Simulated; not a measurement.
`CC(N)O` + H₂ → `CCN` + H₂O  (hydrogenolysis of a C–O bond)

Computed with an electronic-structure code on PBE0-D4/def2-TZVP structures; ΔE is electronic, products minus reactants. CBS: MP2 limit from def2 TZ/QZ plus the TZ coupled-cluster correction, frozen cores. This one scheme is used for every species. Functionals use def2-TZVPP. One conformer a species, not always the lowest.

```tsv
level	ΔE (kJ/mol)
PBE-D4	-60.0
r2SCAN0-D4	-63.3
PBE	-63.2
r2SCANh	-61.2
CAM-B3LYP	-64.2
CCSD(T)/def2-SVP	-52.3
CCSD(T)/def2-TZVPP	-65.3
SCS-MP2/def2-QZVPP	-68.5
```

(1) What does CCSD(T)/CBS give? (Best estimate.)

Largest T1 diagnostic among the species: 0.010.

Results:

(1) Computed: -68.1 kJ/mol. The listed levels differ from it by 8.1, 4.8, 4.9, 6.9, 3.9, 15.8, 2.8, -0.4 kJ/mol.

In def2-TZVPP, CCSD(T) changes the Hartree–Fock value by +10.0 kJ/mol (the triples alone add +4.0 kJ/mol) and MP2 changes it by +9.6 kJ/mol. From PBE to PBE0 (25 % exact exchange), in def2-TZVPP and without D4, ΔE moves by −4.7 kJ/mol.

CCSD(T)/CBS has its own doubt, a few kJ/mol and more with outer-core shells, so smaller differences from it don't rank the levels.

Wall times of runs on species here (2 to 11 atoms): CCSD(T)/def2-SVP single point (4 runs), 0.1 to 4.8 s each; PBE0-D4/def2-TZVP vibrational analysis (4 runs), 0.15 s to 2.1 min each. They ran on 2 threads of Arm Neoverse V2 (where recorded). Some hosts were shared, so the times are rough. The program was a development build.
